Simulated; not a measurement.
# One shape, several levels: doublet [SiPH5]+

Wanted: a comparison of 6 runs (UBLYP/STO-3G, UCAM-B3LYP/STO-3G, RPA@PBE/STO-3G, UMP2/STO-3G, UBCCD(T)/STO-3G, FCI/STO-3G) of doublet [SiPH5]+. 

The calculation is run with an electronic-structure code.

50 further runs of the same task are left out: 50 set aside as unsound or not needed.

## (1) The molecule

The species is [SiPH5]+ (7 atoms), meant as a doublet with charge +1. SMILES of the parent species: `[SiH3]P`. The shape is that of a GFN2-xTB optimisation. That shape belongs to the parent species and isn't relaxed for this state.

Bond lengths: Si1–P2 2.234 Å, Si1–H3 1.462 Å, Si1–H4 1.462 Å, Si1–H5 1.465 Å, P2–H6 1.383 Å, P2–H7 1.383 Å. Angles: Si1–P2–H6 95.7°, Si1–P2–H7 95.8°, P2–Si1–H3 106.9°, P2–Si1–H4 106.8°, P2–Si1–H5 113.1°, H6–P2–H7 92.2°, H3–Si1–H4 111.1°, H3–Si1–H5 109.5°, H4–Si1–H5 109.5°.

## (2) The energy at UBLYP/STO-3G (run 1)

File job.yaml:

```yaml
crystal:
  periodic: [false, false, false]
  atoms:
    - symbol: Si
      position_ang: [-0.640830, -0.361550, -0.395920]
    - symbol: P
      position_ang: [1.061310, -0.009120, 1.007680]
    - symbol: H
      position_ang: [-1.825500, -0.602940, 0.426340]
    - symbol: H
      position_ang: [-0.298920, -1.544330, -1.184630]
    - symbol: H
      position_ang: [-0.890510, 0.768910, -1.293660]
    - symbol: H
      position_ang: [0.664680, 1.260240, 1.387120]
    - symbol: H
      position_ang: [1.929760, 0.488790, 0.053060]
basis:
  gaussian:
    orbitals: STO-3G
total_charge: 1
magnetization:
  spin_polarized: true
  initial_magnetization: 1
hamiltonian:
  xc: {name: BLYP}
accuracy: high
```

The run is started by

```bash
$ dft run job.yaml --threads 1 --pin off --max-ram 2610MiB --events-out events.jsonl --progress --plain --runs-dir runs
```

What it wrote:

```text
Warning: RAYON_NUM_THREADS=1 ignored (pool sized by the plan → 1); use --threads N
Functional definition: BLYP
  name "BLYP"
  parameter beta = 0.0042
  parameter a = 0.04918
  parameter b = 0.132
  parameter c = 0.2533
  parameter d = 0.349
  exchange = b88_x(beta = beta)
  correlation = lyp_c(a = a, b = b, c = c, d = d)
413 factors; integrals over basis functions are off by at most 1.0e-8 eV
mean field evaluation 1: about -17040.6719 eV, gradient 1.1e1 eV
mean field evaluation 2: about -17037.8330 eV, gradient 1.8e1 eV
mean field evaluation 4: about -17041.5902 eV, gradient 9.7e-1 eV
mean field evaluation 8: about -17041.5341 eV, gradient 2.5e-2 eV
mean field evaluation 16: about -17041.5341 eV, gradient 1.6e-6 eV
mean field -17041.53409605 eV, -626.2648268630 hartree, gradient 8.4e-8 eV, S^2 0.751298; 2 other end points of the search recorded, 0 dependent functions left out
reference -17041.53413605 eV, -626.2648283330 hartree; 17, 16 occupied and 6, 7 virtual orbitals, 413 factors
Total energy: -17041.53413605 eV, -626.2648283330 hartree
```

Run time: 3 s. Hardware: 1 thread of Arm Neoverse V1, shared host; peak memory 0.14 GiB.

## (3) A single-point energy at UCAM-B3LYP/STO-3G (run 2)

File input.yaml:

```yaml
crystal:
  periodic: [false, false, false]
  atoms:
    - {symbol: Si, position_ang: [-0.640830, -0.361550, -0.395920]}
    - {symbol: P, position_ang: [1.061310, -0.009120, 1.007680]}
    - {symbol: H, position_ang: [-1.825500, -0.602940, 0.426340]}
    - {symbol: H, position_ang: [-0.298920, -1.544330, -1.184630]}
    - {symbol: H, position_ang: [-0.890510, 0.768910, -1.293660]}
    - {symbol: H, position_ang: [0.664680, 1.260240, 1.387120]}
    - {symbol: H, position_ang: [1.929760, 0.488790, 0.053060]}
basis:
  gaussian: {orbitals: STO-3G}
hamiltonian: {xc: {name: CAM-B3LYP}}
total_charge: 1
magnetization: {spin_polarized: true, initial_magnetization: 1}
accuracy: high
```

The run is started by

```bash
$ dft run input.yaml --threads 1 --pin off --max-ram 2610MiB --events-out events.jsonl --progress --plain --runs-dir runs
```

What it wrote:

```text
Warning: RAYON_NUM_THREADS=1 ignored (pool sized by the plan → 1); use --threads N
Functional definition: CAM-B3LYP
  name "CAM-B3LYP"
  parameter alpha = 0.19
  parameter beta = 0.46
  parameter omega = 0.33/bohr
  parameter ac = 0.81
  exchange = (1 - alpha - beta)*b88_x + beta*b88_x_sr(omega) + alpha*exact_x + beta*exact_x_lr(omega)
  correlation = (1 - ac)*vwn5_c + ac*lyp_c
413 factors; integrals over basis functions are off by at most 1.0e-8 eV
185 factors; integrals over basis functions are off by at most 1.4e-9 eV
mean field evaluation 1: about -17042.1562 eV, gradient 7.3e0 eV
mean field evaluation 2: about -17042.5895 eV, gradient 2.8e0 eV
mean field evaluation 4: about -17042.6558 eV, gradient 1.5e-1 eV
mean field evaluation 8: about -17042.6000 eV, gradient 8.2e-3 eV
mean field evaluation 16: about -17042.6000 eV, gradient 3.2e-6 eV
mean field -17042.59995591 eV, -626.3039964904 hartree, gradient 4.0e-8 eV, S^2 0.751724; 0 other end points of the search recorded, 0 dependent functions left out
reference -17042.59997020 eV, -626.3039970156 hartree; 17, 16 occupied and 6, 7 virtual orbitals, 413 factors
Total energy: -17042.59997020 eV, -626.3039970156 hartree
```

Run time: 3.6 s. Hardware: 1 thread of Arm Neoverse V1, shared host; peak memory 0.15 GiB.

Run 3 isn't shown in full; the table further down has it.

## (4) A single-point energy at UMP2/STO-3G (run 4)

File input.yaml:

```yaml
crystal:
  periodic: [false, false, false]
  atoms:
    - symbol: Si
      position_ang: [-0.640830, -0.361550, -0.395920]
    - symbol: P
      position_ang: [1.061310, -0.009120, 1.007680]
    - symbol: H
      position_ang: [-1.825500, -0.602940, 0.426340]
    - symbol: H
      position_ang: [-0.298920, -1.544330, -1.184630]
    - symbol: H
      position_ang: [-0.890510, 0.768910, -1.293660]
    - symbol: H
      position_ang: [0.664680, 1.260240, 1.387120]
    - symbol: H
      position_ang: [1.929760, 0.488790, 0.053060]
basis:
  gaussian:
    orbitals: STO-3G
accuracy: high
correlation:
  method: mp2
  frozen_orbitals: {H: 0, P: 5, Si: 5}
magnetization:
  spin_polarized: true
  initial_magnetization: 1
total_charge: 1
```

The run is started by

```bash
$ dft run input.yaml --threads 1 --pin off --max-ram 2610MiB --events-out events.jsonl --progress --plain --runs-dir runs
```

What it wrote:

```text
Warning: RAYON_NUM_THREADS=1 ignored (pool sized by the plan → 1); use --threads N
Functional definition: HF
  name "HF"
  exchange = exact_x
  correlation = 0
413 factors; integrals over basis functions are off by at most 1.0e-8 eV
mean field evaluation 1: about -17011.9040 eV, gradient 6.1e0 eV
mean field evaluation 2: about -17011.9144 eV, gradient 6.1e0 eV
mean field evaluation 4: about -17012.4143 eV, gradient 6.5e-1 eV
mean field evaluation 8: about -17012.4296 eV, gradient 6.4e-3 eV
mean field -17012.42963067 eV, -625.1952574880 hartree, gradient 5.2e-8 eV, S^2 0.755248; 0 other end points of the search recorded, 0 dependent functions left out
10 core orbitals not correlated: weight in the atoms' cores, before any rotation towards them, 1.000 or more for the frozen orbitals, at most 0.000 for the correlated occupied ones
reference -17012.42963067 eV, -625.1952574880 hartree; 7, 6 occupied and 6, 7 virtual orbitals, 413 factors
second order -1.98917599 eV of doubles, -0.00000000 eV of singles
Total energy: -17014.41880666 eV, -625.2683583574 hartree
```

Run time: 0.2 s. Hardware: 1 thread of Arm Neoverse V1, shared host.

Run 5 isn't shown in full; the table further down has it.

## (5) The energy at FCI/STO-3G (run 6)

Edit job.yaml of step 2 so:

```diff
@@ -18,10 +18,6 @@
 basis:
-  gaussian:
-    orbitals: STO-3G
+  gaussian: {orbitals: STO-3G}
 total_charge: 1
-magnetization:
-  spin_polarized: true
-  initial_magnetization: 1
-hamiltonian:
-  xc: {name: BLYP}
+magnetization: {spin_polarized: true, initial_magnetization: 1}
+correlation: {method: fci, frozen_orbitals: {H: 0, P: 5, Si: 5}}
 accuracy: high
```

The run is started by

```bash
$ dft run job.yaml --threads 1 --pin off --max-ram 2610MiB --events-out events.jsonl --progress --plain --runs-dir runs
```

What it wrote:

```text
Warning: RAYON_NUM_THREADS=1 ignored (pool sized by the plan → 1); use --threads N
[... 4 set-up lines as earlier in the session ...]
413 factors; integrals over basis functions are off by at most 1.0e-8 eV
mean field evaluation 1: about -17011.9040 eV, gradient 6.1e0 eV
mean field evaluation 2: about -17011.9144 eV, gradient 6.1e0 eV
mean field evaluation 4: about -17012.4143 eV, gradient 6.5e-1 eV
mean field evaluation 8: about -17012.4296 eV, gradient 6.4e-3 eV
mean field -17012.42963067 eV, -625.1952574880 hartree, gradient 5.2e-8 eV, S^2 0.755248; 0 other end points of the search recorded, 0 dependent functions left out
mean field evaluation 16: about -17012.4033 eV, gradient 2.3e-1 eV
10 core orbitals not correlated: weight in the atoms' cores, before any rotation towards them, 1.000 or more for the frozen orbitals, at most 0.000 for the correlated occupied ones
reference -17012.40334531 eV, -625.1942915191 hartree; 7, 6 occupied and 6, 7 virtual orbitals, 413 factors
state -17015.41917858 eV, -625.3051213474 hartree
Total energy: -17015.41917858 eV, -625.3051213474 hartree
```

Run time: 29 s. Hardware: 1 thread of Arm Neoverse V1, shared host; peak memory 0.38 GiB.

## (6) All runs side by side

```csv
run,level,frozen core orbitals,energy (Eh),⟨S²⟩,wall time
1,UBLYP/STO-3G,–,-626.264828,0.751,3 s
2,UCAM-B3LYP/STO-3G,–,-626.303997,0.752,3.6 s
3,RPA@PBE/STO-3G,10,-625.360539,0.751,3.9 s
4,UMP2/STO-3G,10,-625.268358,0.755,0.2 s
5,UBCCD(T)/STO-3G,10,-625.304709,0.755,0.38 s
6,FCI/STO-3G,10,-625.305121,–,29 s
```

## (7) Results

| quantity | value |
| --- | --- |
| run 6: total energy | -625.30512 Eh |
| run 6: correlation energy (10 core orbitals frozen) | -110.8 mEh |

**Reading.** Against full CI in this basis: UMP2 +36.8 mEh; UBCCD(T) +0.4 mEh. Totals of different functionals can't be ranked against each other. In runs 1, 2, 3, 4, 5, 6 the basis is minimal, so the values are rough. All runs together took 40 s, the longest 29 s.
